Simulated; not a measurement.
System: CHN, charge 0, singlet. CHN (SMILES [C-]#[NH+]).
B3LYP-D3(BJ)/def2-TZVP minimum from the program:
```
N
C 1 1.1640
H 1 0.9974 2 180.00
```
Charge 0, spin multiplicity 1.

Quantity: enthalpy of formation at 298 K (by atomisation, with harmonic B3LYP-D3(BJ) thermal terms and the atoms' measured values of the G2/97 table; no spin-orbit terms), in kcal/mol. Open shells are spin-unrestricted; no spin-orbit coupling. CBS(X,Y): correlation extrapolated as X^-3, Hartree-Fock from the larger set (Q,5: extrapolated as (X+1)exp(-9√X)). A bracket is a step between two methods taken in the basis named. Functionals run without relativity, which enters their misses. '+ core + X2C': CCSD(T) terms for core correlation (cc-pwCVTZ) and scalar relativity (cc-pVTZ-DK). For partners of very few electrons the exact lower level stands in for a higher one.

Measured: 45.9 kcal/mol, 192.0 kJ/mol (Active Thermochemical Tables 1.112 (ions: stationary electron), as tabulated in the package chemicals); atomic spin-orbit terms, which the calculations lack, would raise the computed values.

Task: How far off this value is PBE/def2-TZVPD, in which direction, and which of these levels come nearer: r2SCAN/def2-TZVPD, PBE0/def2-TZVPD, CCSD(T)/CBS(cc-pVQZ,cc-pV5Z) + core + X2C, CCSD(T)/CBS(cc-pVQZ,cc-pV5Z) + [CCSDT(Q) - CCSD(T)]/cc-pVQZ + [CCSDTQ - CCSDT(Q)]/cc-pVDZ + core + X2C?

Result: PBE gives 33.2 kcal/mol, 12.7 kcal/mol below it. Errors of the others: r2SCAN/def2-TZVPD 5.0; PBE0/def2-TZVPD 1.2; CCSD(T)/CBS(cc-pVQZ,cc-pV5Z) + core + X2C 0.4; CCSD(T)/CBS(cc-pVQZ,cc-pV5Z) + [CCSDT(Q) - CCSD(T)]/cc-pVQZ + [CCSDTQ - CCSDT(Q)]/cc-pVDZ + core + X2C 0.3 kcal/mol. Nearer than PBE: r2SCAN/def2-TZVPD, PBE0/def2-TZVPD, CCSD(T)/CBS(cc-pVQZ,cc-pV5Z) + core + X2C, CCSD(T)/CBS(cc-pVQZ,cc-pV5Z) + [CCSDT(Q) - CCSD(T)]/cc-pVQZ + [CCSDTQ - CCSDT(Q)]/cc-pVDZ + core + X2C.
